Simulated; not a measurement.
Debugging a single point in a Gaussian basis of C4H7N, SMILES CC1=CN1C (Python API).

Contents of `c4h7n.xyz`:
```text
12

C    -1.54290    0.13790    0.25000
C    -0.33550    0.76570    0.74220
C     0.60900    0.17200    1.41690
N     1.00120    0.70000    0.20750
C     1.27660   -0.13180   -0.95600
H    -2.44530    0.68270    0.72100
H    -1.66000    0.33800   -0.83750
H    -1.61550   -0.87480    0.43170
H     0.64240   -0.85750    1.74940
H     2.36110   -0.27200   -0.94530
H     0.78600   -1.11100   -0.90250
H     0.99990    0.39580   -1.84340
```

Script `energy_c4h7n.py`:
```python
'''Single point of C4H7N in a Gaussian basis.'''

import sys

import dft as az
import numpy as np

system = az.Crystal.molecule_from_extxyz('c4h7n.xyz')

calc = (
    system
    .basis(gaussian='6-31G*')
    .functional('CAM-B3LYP')
    .forces()
)
try:
    report = calc.run().report
except az.DftError as error:
    sys.exit(f'{type(error).__name__}: {error}')

print(f'E = {report["free_energy_ev"]:.6f} eV = {report["free_energy_ev"] / 27.211386246:.7f} Ha')
print('converged:', report['converged'], ' doubts:', report['published_state_doubts'] or 'none')

field = report['mean_field']
print('<S^2> =', round(abs(field['state']['spin_squared']), 4), ' all-electron relativity setting:', field['relativity'])
print('passes:', field['passes'])
if 'symmetry' in field:
    print('occupied orbitals by irrep:', field['symmetry']['occupied'])

symbols = [site.symbol for site in system.cartesian_sites]
forces = np.array(report['forces_ev_ang'])
print('largest force', round(float(np.linalg.norm(forces, axis=1).max()), 4), 'eV/A, rms', round(float(np.sqrt((forces ** 2).mean())), 4))

charges = report['charge_distribution']
print('dipole moment', round(4.803205 * float(np.linalg.norm(charges['dipole_moment_e_ang'])), 3), 'D')
print('Mulliken:', [(s, round(q, 3)) for s, q in zip(symbols, charges['mulliken_charges_e'])])
```

`python energy_c4h7n.py` gives:
```text
Traceback (most recent call last):
  File "energy_c4h7n.py", line 12, in <module>
    .basis(gaussian='6-31G*')
     ^^^^^
AttributeError: 'Crystal' object has no attribute 'basis'
```

What is wrong, and how is it mended?

The fault: settings are called on the crystal, without .calculation(). The change:

```diff
--- before
+++ after
@@ -10,3 +10,3 @@
 calc = (
-    system
+    system.calculation()
     .basis(gaussian='6-31G*')
```

The mended script runs so:

```console
$ python energy_c4h7n.py
E = -5743.592634 eV = -211.0731362 Ha
converged: True  doubts: none
<S^2> = 0.0  all-electron relativity setting: none
passes: {'evaluations': 18, 'products': 15}
occupied orbitals by irrep: [{'A': 19}, {'A': 19}]
largest force 5.3001 eV/A, rms 1.4523
dipole moment 2.561 D
Mulliken: [('C', -0.507), ('C', 0.143), ('C', -0.069), ('N', -0.355), ('C', -0.322), ('H', 0.163), ('H', 0.167), ('H', 0.174), ('H', 0.154), ('H', 0.169), ('H', 0.111), ('H', 0.173)]
```

Notes:
- Total energies depend on the basis set; only differences at equal settings carry meaning.
- The geometry is a force-field or estimated start, not a minimum of this method, and the basis set is short of its limit.
- Wall time of the script: 5.2 s on 1 thread of Arm Neoverse V1 (shared host), peak memory 0.26 GiB.
